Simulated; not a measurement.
`C=CCN`, 11 atoms. Total charge 0; spin multiplicity 1. All runs use 2 threads of a server CPU on a shared host. Correlated methods freeze the cores.

Q: Give the basis size and wall time and peak host memory of each of these runs. RKS CAM-B3LYP-D4/def2-TZVPP energy; direct RPA on PBE orbitals/def2-TZVPP energy; RHF-MP2/def2-QZVPP energy; RKS PBE0-D4/def2-QZVPP energy; RHF-CCSD(T)/def2-SVP energy; RKS B2PLYP (frozen core)/def2-TZVPP energy; RKS PBE0-D4/def2-TZVP frequencies; RKS B97M-V/def2-TZVPP energy; RKS ωB97M-V/def2-QZVPP energy; RKS PBE0-D4/def2-SVP energy; RKS PBE0-D4/def2-TZVP relaxation (7 steps); RKS ωB97M-V/def2-TZVPP energy and forces. (Estimate.)

A: the program gave: Other jobs shared the machine, so times are rough.

```
                                level                   job  functions  wall time  peak host memory (GiB)
                 RKS PBE0-D4/def2-SVP                energy         91     0.81 s                    0.18
          RKS CAM-B3LYP-D4/def2-TZVPP                energy        222      2.3 s                    0.45
                 RHF-CCSD(T)/def2-SVP                energy         91      2.7 s                    0.36
  RKS B2PLYP (frozen core)/def2-TZVPP                energy        222      3.6 s                    0.49
direct RPA on PBE orbitals/def2-TZVPP                energy        222      3.7 s                    0.47
               RKS PBE0-D4/def2-QZVPP                energy        438      5.5 s                     1.1
                RKS B97M-V/def2-TZVPP                energy        222        6 s                     0.3
               RKS ωB97M-V/def2-TZVPP     energy and forces        222        7 s                    0.62
               RKS ωB97M-V/def2-QZVPP                energy        438       13 s                     1.3
                RKS PBE0-D4/def2-TZVP  relaxation (7 steps)        166       14 s                    0.34
                   RHF-MP2/def2-QZVPP                energy        438       16 s                     2.4
                RKS PBE0-D4/def2-TZVP           frequencies        166       86 s                    0.35
```

Wall times of runs on this molecule (11 atoms): PBE0-D4/def2-SVP single point, 0.81 s; wB97M-V/def2-SVP single point, 2.4 s; B3LYP-D4/def2-TZVPP single point, 3.2 s; wB97M-V/def2-TZVPP single point, 7 s; PBE0-D4/def2-TZVP relaxation, 14 s; PBE0-D4/def2-TZVP vibrational analysis, 86 s. They ran on 2 threads (processor not recorded). The program was a development build.
